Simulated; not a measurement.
Relaxation of C3H5ClO (10 atoms, charge 0, multiplicity 1), to a largest force component of 0.015 eV/Å in at most 40 steps.

Level of theory: RKS LDA/6-31G*.

```xyz
10
Properties=species:S:1:pos:R:3:forces:R:3
C -0.894 0.446 0.644 -1.64 2.41 -1.51
C -0.104 0.268 -0.584 2.21 -1.64 -0.09
Cl -0.655 1.172 -1.990 0.27 -0.30 0.29
C 1.051 -0.508 -0.705 -3.41 3.94 -3.27
O 1.829 -0.563 -1.795 -0.02 -0.06 -0.71
H -1.979 0.211 0.435 0.55 0.00 0.29
H -0.572 -0.081 1.500 0.74 -1.08 1.18
H -0.895 1.565 0.911 -0.03 -1.06 -0.11
H 1.445 -1.005 0.081 1.32 -1.91 2.95
H 1.433 -0.060 -2.572 0.01 -0.30 0.98
```

**Question.** Where does it end, and by what steps?

**Answer.** The run converged. After 6 steps the energy has fallen by 0.395 eV; H7 moved furthest, 0.11 Å.

```json
{"step": "0", "energy less start (eV)": "0.0000", "largest force component (eV/Å)": "3.941", "accepted": "yes"}
{"step": "1", "energy less start (eV)": "-0.3510", "largest force component (eV/Å)": "1.071", "accepted": "yes"}
{"step": "2", "energy less start (eV)": "-0.3884", "largest force component (eV/Å)": "0.464", "accepted": "yes"}
{"step": "3", "energy less start (eV)": "-0.3939", "largest force component (eV/Å)": "0.165", "accepted": "yes"}
{"step": "4", "energy less start (eV)": "-0.3947", "largest force component (eV/Å)": "0.073", "accepted": "yes"}
{"step": "5", "energy less start (eV)": "-0.3949", "largest force component (eV/Å)": "0.019", "accepted": "yes"}
{"step": "6", "energy less start (eV)": "-0.3950", "largest force component (eV/Å)": "0.006", "accepted": "yes"}
```

```xyz
10
Properties=species:S:1:pos:R:3
C -0.903 0.486 0.611
C -0.071 0.308 -0.594
Cl -0.579 1.176 -2.031
C 1.033 -0.446 -0.708
O 1.782 -0.600 -1.807
H -1.947 0.155 0.445
H -0.484 -0.110 1.442
H -0.942 1.545 0.935
H 1.408 -1.017 0.152
H 1.364 -0.053 -2.519
```

Whether the end is a true minimum wasn't checked by a vibrational analysis.

Time of the run: 16 s on 1 thread of Arm Neoverse V2 (shared host), peak memory 0.12 GiB.
